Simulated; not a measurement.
Species: C₂H₄NO, charge 0, doublet. C2H4NO (SMILES CC([NH])=O, doublet).
B3LYP-D3(BJ)/def2-TZVP minimum from the program:
```xyz
8

O      0.4806     1.2318     0.0712
C      0.0856     0.0703    -0.0239
N      1.0063    -0.9284     0.1131
C     -1.3604    -0.3142    -0.1021
H     -1.9628     0.5531    -0.3620
H     -1.5017    -1.1086    -0.8366
H     -1.6814    -0.7025     0.8666
H      1.9064    -0.6339    -0.2739
```
Charge 0, spin multiplicity 2.

Atomisation energy term by term, kcal/mol (programs: the program). Radicals and triplets start from unrestricted determinants; spin-orbit coupling is neglected. Correlated methods leave the cores frozen. Rows without X2C or -DK are non-relativistic. CBS(X,Y): correlation extrapolated as X^-3, Hartree-Fock from the larger set. A bracket is a step between two methods taken in the basis named. 'core' is core correlation in cc-pwCVTZ, 'X2C' scalar relativity in cc-pVTZ-DK, both at CCSD(T). Where a partner has so few electrons that a lower coupled-cluster level is exact, that level stands in. The UHF reference of C2H4NO (CC([NH])=O, doublet) is spin-contaminated (<S^2> up to 0.14 over the pure value in the sets run).

```tsv
term	basis	kcal/mol
Hartree-Fock	cc-pVQZ	516.85
CCSD correlation	CBS(cc-pVTZ,cc-pVQZ)	212.66
(T)	CBS(cc-pVTZ,cc-pVQZ)	15.99
CCSDT(Q) - CCSD(T)	cc-pVDZ	1.79
core correlation	cc-pwCVTZ	3.00
scalar relativity	X2C, cc-pVTZ-DK	-0.69
minus zero-point energy	B3LYP-D3(BJ)/def2-TZVP, harmonic	-36.96
sum: D0		712.6
```
